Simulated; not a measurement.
I need the interaction energy of a dimer with the counterpoise correction of CH2O2, SMILES O=CO. Use the program through its Python package. Use (for the species named): PBE, def2-SVP basis, multiplicity 1.

```yaml
atoms:
  - { symbol: O, position_ang: [-0.3537, -0.4125, 1.2159] }
  - { symbol: C, position_ang: [-0.2526, -0.3556, -0.0036] }
  - { symbol: O, position_ang: [0.4489, 0.5950, -0.6259] }
  - { symbol: H, position_ang: [-0.5885, -1.0598, -0.7296] }
  - { symbol: H, position_ang: [0.7958, 1.1593, 0.1017] }
```

Script `ch2o2.py`:
```python
"""Interaction energy of two CH2O2 molecules, with the counterpoise correction."""

import dft as az

BASIS_SET = "def2-SVP"
FUNCTIONAL = "pbe"

FIRST = [
    ("O", (-0.3637, -0.3978, 1.2242)),
    ("C", (-0.2626, -0.3409, 0.0047)),
    ("O", (0.4389, 0.6097, -0.6176)),
    ("H", (-0.5985, -1.0451, -0.7213)),
    ("H", (0.7858, 1.174, 0.11)),
]
SECOND = [
    ("O", (2.9176, 2.175, -0.1207)),
    ("C", (3.5658, 2.4482, -1.1237)),
    ("O", (4.2977, 1.5434, -1.7784)),
    ("H", (3.5778, 3.3591, -1.6767)),
    ("H", (4.1775, 0.713, -1.2645)),
]

def energy(atoms, ghosts=()):
    molecule = az.Crystal.molecule()
    for symbol, xyz in atoms:
        molecule = molecule.atom(symbol, xyz)
    calc = (
        molecule.calculation()
        .basis(gaussian=BASIS_SET)  # the orbital basis, by name
        .functional(FUNCTIONAL)
        .scf(lower_state_search="light")
    )
    deck = calc.input()
    if ghosts:
        deck = deck.set(az.key.basis.gaussian.ghost_atoms, [{"symbol": s, "position_ang": list(xyz)} for s, xyz in ghosts])
    return az.Session.from_dict(deck).plan().execute().report["free_energy_ev"]

# ghost atoms carry the functions of the partner
both = energy(FIRST + SECOND)
alone = energy(FIRST) + energy(SECOND)
ghosted = energy(FIRST, SECOND) + energy(SECOND, FIRST)
print(f"dimer {both:.6f} eV")
print(f"interaction, uncorrected   {23.060548 * (both - alone):8.3f} kcal/mol")
print(f"interaction, counterpoise  {23.060548 * (both - ghosted):8.3f} kcal/mol")
print(f"basis-set superposition    {23.060548 * (alone - ghosted):8.3f} kcal/mol")
```

`python ch2o2.py` gives:
```text
dimer -10308.748916 eV
interaction, uncorrected     -4.207 kcal/mol
interaction, counterpoise    -2.762 kcal/mol
basis-set superposition       1.445 kcal/mol
```

Uncorrected it is -4.207 kcal/mol, with the counterpoise correction -2.762 kcal/mol; the difference, 1.44 kcal/mol, is the superposition error.

Reading the output:
- These settings explore the input space; basis and method may be short of convergence.
- The dimer is a generated trial pose of unrelaxed monomers, not a minimum, so the figure is no binding energy, and the basis set is small.
- This level lacks the dispersion part of the attraction (electrostatics and induction are there), which can decide the sign where the interaction is weak.
- It ran for 9.6 s on 1 thread of Intel(R) Xeon(R) Platinum 8375C CPU @ 2.90GHz (Ice Lake) (shared host), peak memory 0.19 GiB.

(Lines on the test bed's own set-up are left out of the output.)
